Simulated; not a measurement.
Relaxed structures of C2H3S2 (charge +1), closed shell (PBE0-D4/def2-TZVP; forces vanish, vibrations not checked; lower isomers may exist, and structures with a doubtful reference or unclear bonds are left out; Å). Basis: def2-TZVPP; cores frozen in the correlated methods.

(1) Rank them by CCSD(T) energy, lowest first, and give each one's height above the lowest. Links in brackets join atoms within 1.22 times the sum of their covalent radii (1.1 for two metals). (Judge from chemistry; the value comes from the calculation.)
A.
C₂H₃S₂ ([S][CH][CH][SH]), total charge +1
```
7
angstrom
S -1.7889 0.3888 -0.2626
C -0.2694 0.6094 0.3208
C 0.7822 -0.3601 0.1156
S 0.5431 -1.7364 -0.6921
H -2.2905 1.5508 0.2155
H -0.0483 1.5168 0.8802
H 1.7492 -0.0997 0.5447
```
B.
C₂H₃S₂ ([SH][C][CH][SH]), total charge +1
```
7
angstrom
S -1.7432 0.8490 -0.5510
C -0.3168 0.3802 0.2832
C 0.4715 -0.6208 0.0118
S 1.2980 -1.9588 -0.1203
H -1.9842 1.9152 0.2309
H 0.0062 0.9855 1.1347
H 2.2685 -1.5502 -0.9893
```
C.
C₂H₃S₂ ([SH][C][C][SH2]), total charge +1
```
7
angstrom
S -2.0118 0.7009 -0.1218
C -0.5982 -0.1424 -0.1791
C 0.3869 -0.8494 -0.0976
S 1.6688 -1.8675 0.1112
H -1.6062 2.0006 -0.1641
H -2.4359 0.6949 -1.4163
H 2.4030 -1.3621 -0.9037
```

T1 diagnostic: at most 0.020. The restricted Hartree–Fock reference is unstable towards an unrestricted one at one or more of these structures.

Results:

(1) By the calculation: A (0.00 kcal/mol), B (7.33 kcal/mol), C (25.88 kcal/mol). Heights count from the lowest.

For scale, one of the runs: CCSD(T)/def2-TZVPP, 188 basis functions, launched by `dft run in.yaml --threads 2 --pin off --events-out ev --progress --plain --max-ram 4352MiB`. Hardware: 2 CPU threads of an Arm Neoverse V2, shared host. Wall time 53 s; peak host memory 1.9 GiB.
